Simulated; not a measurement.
Molecule: HSO (charge 0, doublet). SMILES: [O]S
Geometry from a B3LYP-D3(BJ)/def2-TZVP optimisation:
```xyz
3

S     -0.0571    -0.0058    -0.4675
O     -0.0376    -0.0366     1.0375
H      1.2152     0.3851    -0.8197
```
Charge 0, spin multiplicity 2.

Wanted: enthalpy of formation at 298 K, in kcal/mol. Conventions: valence correlation only; 6-31G* and kin with 6d, 5d where marked; dispersion terms only where a functional's name holds one; non-relativistic; spin-orbit terms left out; UHF or UKS for open shells. Basis-set limits of correlation are two-point, X^-3; Hartree-Fock from the larger set. Ab initio and DFT rows: single points at B3LYP-D3(BJ) geometries, with unscaled harmonic terms from B3LYP/6-31G* at its own minima, enthalpies of formation by atomisation with measured atoms.

| species | coefficient | E at PBE/6-31G*, Eh | E at PBE0/def2-TZVPD, Eh | H(298 K) - E, kcal/mol |
|---|---|---|---|---|
| [O]S (HSO) | +1 | -473.68215 | -473.79384 | 8.81 |
| H atom | -1 | -0.49743 | -0.50104 | - |
| O atom | -1 | -74.97380 | -75.01925 | - |
| S atom | -1 | -397.91041 | -397.97420 | - |

The atoms take no thermal term, since their enthalpies of formation at 0 K are used: the result is the sum of coefficient times E, plus the molecule's thermal term, plus number times (enthalpy of formation minus H(298) - H(0)) over the atoms. Measured values of the atoms (G2/97 table in ASE), kcal/mol:

```json
[
 {"atom": "H", "number": "1", "enthalpy of formation of the gas at 0 K": "51.63", "H(298) - H(0) of the element's standard state": "1.01"},
 {"atom": "O", "number": "1", "enthalpy of formation of the gas at 0 K": "58.99", "H(298) - H(0) of the element's standard state": "1.04"},
 {"atom": "S", "number": "1", "enthalpy of formation of the gas at 0 K": "65.66", "H(298) - H(0) of the element's standard state": "1.05"}
]
```

Coupled cluster is a level with limits of its own, used here on species with T1 under 0.025 (0.045 for open shells) and stable references: CCSD(T)/CBS(aug-cc-pV(T+d)Z,aug-cc-pV(Q+d)Z). Value to compare with, CCSD(T)/CBS(aug-cc-pV(T+d)Z,aug-cc-pV(Q+d)Z): -5.8 kcal/mol. 1 Eh = 627.5095 kcal/mol.

Work the quantity out at each level, and compare with CCSD(T)/CBS(aug-cc-pV(T+d)Z,aug-cc-pV(Q+d)Z).


- PBE/6-31G*: the sum of coefficient times E is -0.30051 Eh, or -188.57 kcal/mol; the thermal terms add 8.81; the atoms' measured terms add 173.18. Result: -6.6 kcal/mol. Its difference against CCSD(T)/CBS(aug-cc-pV(T+d)Z,aug-cc-pV(Q+d)Z) is -0.8 kcal/mol.
- PBE0/def2-TZVPD: the sum of coefficient times E is -0.29935 Eh, or -187.84 kcal/mol; the thermal terms add 8.81; the atoms' measured terms add 173.18. Result: -5.9 kcal/mol. Its difference against CCSD(T)/CBS(aug-cc-pV(T+d)Z,aug-cc-pV(Q+d)Z) is -0.1 kcal/mol.
